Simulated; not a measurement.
`OC(O)=CF`, relaxed with RKS PBE0-D4/def2-TZVP from a PBE-D4/def2-SVP geometry. The force threshold is 0.005 eV/Å; the program also tests the step.

The species carries charge 0 and has multiplicity 1.

Start:

```xyz
8

O    -0.296   -0.677   -1.176
C    -0.077    0.234   -0.191
O    -0.289    1.509   -0.578
C     0.315   -0.109    1.057
F     0.488   -1.448    1.307
H    -0.114   -1.559   -0.789
H    -0.536    1.477   -1.522
H     0.509    0.573    1.891
```

```tsv
step	energy (eV)	largest force (eV/Å)	largest move (Å)
1	-8927.2155	0.794	0.000
2	-8927.2556	0.297	0.021
3	-8927.2603	0.054	0.010
4	-8927.2608	0.028	0.007
5	-8927.2610	0.009	0.009
6	-8927.2610	0.004	0.002
7	-8927.2610	0.003	0.001
8	-8927.2610	0.009	0.003
9	-8927.2611	0.092	0.027
10	-8927.2612	0.072	0.002
11	-8927.2616	0.098	0.023
12	-8927.2618	0.138	0.025
13	-8927.2623	0.080	0.056
14	-8927.2629	0.048	0.022
15	-8927.2631	0.030	0.006
16	-8927.2631	0.014	0.002
17	-8927.2632	0.003	0.001
```

End:

```xyz
8

O    -0.353   -0.692   -1.152
C    -0.123    0.208   -0.176
O    -0.411    1.464   -0.539
C     0.320   -0.102    1.038
F     0.501   -1.417    1.328
H    -0.087   -1.562   -0.832
H    -0.380    1.510   -1.501
H     0.533    0.591    1.835
```

Hardware: 4 threads of a server CPU on a shared host. Wall time 22 s, peak host memory 0.37 GiB.
